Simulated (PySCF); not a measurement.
Q: What does the GFN2-xTB structure of InChI=1S/C5H11Cl/c1-5(2,3)4-6/h4H2,1-3H3 look like in three dimensions?

A: 
```
atom  x, y, z in Å
C1    -0.4137   -1.5015    0.0879
C2    -0.0062   -0.0278   -0.0142
C3    -0.9979    0.7158   -0.9102
C4     1.4052    0.0724   -0.5944
C5    -0.0360    0.5569    1.4006
Cl6    0.4200    2.2795    1.4388
H7    -0.4059   -1.9562   -0.8994
H8     0.2765   -2.0511    0.7240
H9    -1.4149   -1.5985    0.5014
H10   -0.7322    1.7672   -0.9827
H11   -0.9930    0.2898   -1.9103
H12   -2.0065    0.6407   -0.5091
H13    1.7172    1.1113   -0.6607
H14    1.4334   -0.3594   -1.5918
H15    2.1158   -0.4618    0.0331
H16   -1.0380    0.4956    1.8262
H17    0.6694    0.0388    2.0508
```

Any rigid rotation of these coordinates is as good. Atoms count from 1 in this order. Of the pairs four or more bonds apart, Cl6···H10 is among the closest relative to their van der Waals radii: 2.73 Å, 93 % of the sum of Bondi's values. All 4 C–C bonds measure 1.529 to 1.532 Å.

Bonds between heavy atoms (Å): C1–C2 1.532, C2–C3 1.529, C2–C4 1.529, C2–C5 1.531, C5–Cl6 1.782.

Computed geometry: GFN2-xTB, gas phase.

Point group: Cs (every atom within 0.08 Å of its image). No GFN2-xTB frequencies stand behind this structure, so it isn't proved a minimum.

Time and hardware: the PBE0/pcSseg-1 NMR shielding run behind this (17 atoms in its input) took 18 s on one thread (processor not recorded).
